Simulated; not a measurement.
# SiBNH₄: two torsions

Method: RKS wB97X-V/def2-SVP; program: unnamed code.

### 1 The starting structure

SMILES `B[SiH]=N`, 7 atoms, charge 0, spin multiplicity 1.

Atoms are counted from 1 here; the program's logs count them from 0.

Bond lengths: B1–Si2 1.995 Å, B1–H4 1.214 Å, B1–H5 1.215 Å, Si2–N3 1.648 Å, Si2–H6 1.517 Å, N3–H7 1.033 Å. Angles: Si2–B1–H4 117.6°, Si2–B1–H5 122.3°, H4–B1–H5 120.1°, B1–Si2–N3 116.3°, B1–Si2–H6 119.4°, N3–Si2–H6 124.4°, Si2–N3–H7 116.4°.

Geometry (Å):

```mol
BH4NSi
  3D, bonds by distance, orders not assigned

  7  6  0  0  0  0  0  0  0  0999 V2000
   -1.1660    0.3939   -0.7652 B   0  0
    0.4305    0.1611    0.4082 Si  0  0
    1.1509   -1.3204    0.3742 N   0  0
   -1.5179   -0.5570   -1.4322 H   0  0
   -1.7792    1.4410   -0.8262 H   0  0
    0.9032    1.3241    1.2601 H   0  0
    1.9784   -1.4426    0.9811 H   0  0
  1  2  8  0
  1  4  8  0
  1  5  8  0
  2  3  8  0
  2  6  8  0
  3  7  8  0
M  END
```

This geometry comes from a loose relaxation at PBE in a small basis, which is not shown.

### 3 Setting up the map

The axes are (1) dihedral B1–Si2–N3–H7: 9 values from −180 to 140 °, periodic; (2) dihedral H4–B1–Si2–N3: 9 values from −180 to 140 °, periodic.

Energies count from the relaxed molecule at the same level. Points are written as (first, second).

(The set-up runs are not shown.)

### 4 Point (140°, 140°)

The input, input.yaml:

```yaml
crystal:
  periodic: [false, false, false]
  atoms:
    - { symbol: B, position_ang: [-0.622353, 0.157733, -1.244741] }
    - { symbol: Si, position_ang: [-0.134958, -0.340884, 0.637522] }
    - { symbol: "N", position_ang: [1.245756, -1.141598, 0.40696] }
    - { symbol: H, position_ang: [-1.783139, -0.07967, -1.02039] }
    - { symbol: H, position_ang: [-0.377442, 1.057298, -1.998921] }
    - { symbol: H, position_ang: [-0.343773, 0.509861, 1.86077] }
    - { symbol: H, position_ang: [2.154342, -1.211883, 0.867903] }
basis:
  gaussian: { orbitals: def2-SVP }
hamiltonian:
  xc: { name: wB97X-V }
output:
  forces: true
relax:
  f_tol: 0.02
  max_steps: 50
  escape_saddle: false
  constraints: [{ sites: [0, 1, 2, 6] }, { sites: [3, 0, 1, 2] }]
scf:
  lower_state_search: "off"
```

The run is started by

```bash
dft run input.yaml --threads 1 --pin off --max-ram 2560MiB --backend cpu --events-out ev --progress --plain --runs-dir out
```

Q: Estimate wall time and peak memory on 1 thread of Arm Neoverse V2, shared host.

About 26 s, with a peak of 0.14 GiB.
